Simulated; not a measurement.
Born–Oppenheimer molecular dynamics of BH₃O (5 atoms, charge 0, multiplicity 1). It starts from a relaxed structure.

Computed with RKS CAM-B3LYP/def2-SVP.

```json
{
  "ensemble": "NVT, Nosé–Hoover chain",
  "time step": "1 fs",
  "steps asked": "150",
  "set temperature": "500 K",
  "thermostat": "time constant 100 fs, chain length 1",
  "seed": "419388"
}
```

Frames 2 fs apart, positions in Å.

Velocities at 120.0 fs (Å/ps):

```
B 4.75 1.63 -2.54
O 0.19 0.16 1.12
H -2.57 -5.38 1.52
H -25.58 -12.14 19.12
H -25.76 -2.48 -11.11
```

```xyz
5
Properties=species:S:1:pos:R:3 time_fs=120.0 energy_less_start_eV=0.153 T=318
B -0.013 -0.021 0.004
O 0.002 -0.130 1.358
H -0.902 0.038 1.705
H 0.984 0.178 -0.532
H -1.086 -0.059 -0.635
5
Properties=species:S:1:pos:R:3 time_fs=122.0 energy_less_start_eV=0.246 T=101
B -0.007 -0.018 0.001
O 0.001 -0.129 1.360
H -0.893 0.016 1.707
H 0.968 0.154 -0.512
H -1.122 -0.062 -0.645
5
Properties=species:S:1:pos:R:3 time_fs=124.0 energy_less_start_eV=0.091 T=483
B -0.013 -0.016 0.001
O -0.001 -0.126 1.360
H -0.877 -0.023 1.713
H 1.034 0.133 -0.535
H -1.113 -0.062 -0.627
5
Properties=species:S:1:pos:R:3 time_fs=126.0 energy_less_start_eV=0.089 T=504
B -0.024 -0.015 0.003
O -0.001 -0.123 1.357
H -0.884 -0.073 1.735
H 1.118 0.108 -0.569
H -1.068 -0.056 -0.588
5
Properties=species:S:1:pos:R:3 time_fs=128.0 energy_less_start_eV=0.200 T=245
B -0.029 -0.014 0.006
O -0.002 -0.119 1.352
H -0.896 -0.132 1.762
H 1.151 0.075 -0.580
H -1.029 -0.046 -0.556
5
Properties=species:S:1:pos:R:3 time_fs=130.0 energy_less_start_eV=0.089 T=522
B -0.023 -0.013 0.011
O -0.004 -0.114 1.347
H -0.879 -0.195 1.775
H 1.115 0.037 -0.560
H -1.038 -0.033 -0.558
5
Properties=species:S:1:pos:R:3 time_fs=132.0 energy_less_start_eV=0.046 T=637
B -0.011 -0.012 0.015
O -0.006 -0.109 1.343
H -0.842 -0.255 1.775
H 1.033 0.001 -0.518
H -1.083 -0.017 -0.588
5
Properties=species:S:1:pos:R:3 time_fs=134.0 energy_less_start_eV=0.240 T=175
B -0.002 -0.013 0.019
O -0.008 -0.104 1.340
H -0.827 -0.312 1.778
H 0.979 -0.028 -0.493
H -1.116 0.002 -0.614
5
Properties=species:S:1:pos:R:3 time_fs=136.0 energy_less_start_eV=0.155 T=378
B -0.007 -0.015 0.023
O -0.007 -0.100 1.339
H -0.834 -0.362 1.784
H 1.016 -0.048 -0.516
H -1.106 0.021 -0.621
5
Properties=species:S:1:pos:R:3 time_fs=138.0 energy_less_start_eV=0.129 T=455
B -0.020 -0.017 0.023
O -0.006 -0.097 1.342
H -0.831 -0.391 1.776
H 1.097 -0.056 -0.563
H -1.060 0.038 -0.606
5
Properties=species:S:1:pos:R:3 time_fs=140.0 energy_less_start_eV=0.265 T=127
B -0.031 -0.020 0.018
O -0.006 -0.096 1.347
H -0.816 -0.397 1.754
H 1.146 -0.052 -0.592
H -1.012 0.052 -0.590
5
Properties=species:S:1:pos:R:3 time_fs=142.0 energy_less_start_eV=0.220 T=243
B -0.031 -0.023 0.010
O -0.005 -0.096 1.354
H -0.822 -0.391 1.740
H 1.127 -0.037 -0.585
H -1.008 0.063 -0.600
```

Of the whole run (150 fs, mean temperature of the second half 339 K): The conserved energy stayed within 2.9 meV per atom of its start (net change 0.66 meV per atom), so the integration is sound. The mean temperature of the second half is 32 % below the set value. A run of 0.15 ps of so small a system gives no equilibrium averages.

The run took 91 s on 1 thread of Arm Neoverse V2, with other jobs on the host, peak memory 0.082 GiB.
